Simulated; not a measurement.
Debugging an active-space calculation of C2H4N (charge +1), SMILES CC#[NH+] (unnamed code's Python interface).

Input file `c2h4n.xyz`:
```text
7

C    -0.68564    0.51942   -0.27775
C     0.36792   -0.27369    0.14973
N     1.23925   -0.93388    0.50080
H    -1.49491   -0.10931   -0.66479
H    -0.35200    1.19497   -1.07268
H    -1.07030    1.11717    0.55556
H     1.99568   -1.51469    0.80912
```

`cas_c2h4n.py`
```python
# -*- coding: utf-8 -*-
"""Static correlation in C2H4N(+): natural occupations of an active space."""

import logging
import sys

import dft as az

logging.basicConfig(stream=sys.stdout, format="%(levelname)s %(message)s")
log = logging.getLogger("calc")
log.setLevel(logging.INFO)

c2h4n = az.Crystal.molecule_from_extxyz("c2h4n.xyz")

calc = (
    c2h4n.calculation()
    .basis(gaussian="6-31G*")
    .charge(1)
    .hubbard("C", "p", u_eff=4.0)
    .correlation(active_electrons=2, active_orbitals=2)
)
for method in ["sc_nevpt2"]:
    data = (calc if method is None else calc.correlation(method)).run(threads=1).report
    space = data["configurations"]
    state = space["states"][0]
    print(method or "casscf", f"total {data['free_energy_ev'] / 27.211386246:.6f} Ha, active-space state {state['energy']['hartree']:.6f} Ha, mean field {data['reference_energy_ev'] / 27.211386246:.6f} Ha")
    print("  determinants", state["n_determinants"], " natural occupations", [round(n, 3) for n in space["natural_occupations"]])
```

Running `python cas_c2h4n.py` prints:
```text
Traceback (most recent call last):
  File "cas_c2h4n.py", line 23, in <module>
    data = (calc if method is None else calc.correlation(method)).run(threads=1).report
           ~~~~~~~~~~~~~~~~~~~~~~~~~~~~~~~~~~~~~~~~~~~~~~~~~~~~~~~~~~^^^^^^^^^^^
  ...
dft.RefusalError: invalid value for `basis.gaussian`: such a run doesn't read hamiltonian.hubbard; remove what it names
```
(Library frames cut from the traceback.)

Why does it end like this?

The fault: a Hubbard U isn't read in a Gaussian basis. The change:

```diff
--- before
+++ after
@@ -18,3 +18,2 @@
     .charge(1)
-    .hubbard("C", "p", u_eff=4.0)
     .correlation(active_electrons=2, active_orbitals=2)
```

After the fix:

```console
$ python cas_c2h4n.py
sc_nevpt2 total -132.634722 Ha, active-space state -132.256157 Ha, mean field -132.231015 Ha
  determinants 4  natural occupations [1.948, 0.052]
```

Total energies depend on the basis set; only differences at equal settings carry meaning. The geometry is a force-field or estimated start, not a minimum of this method, and the basis set is short of its limit. The active space starts as a window about the frontier orbitals and is then optimised, not chosen by chemistry. Hardware and time: 2.8 s on 1 thread of Arm Neoverse V1, on a shared host, peak memory 0.15 GiB.
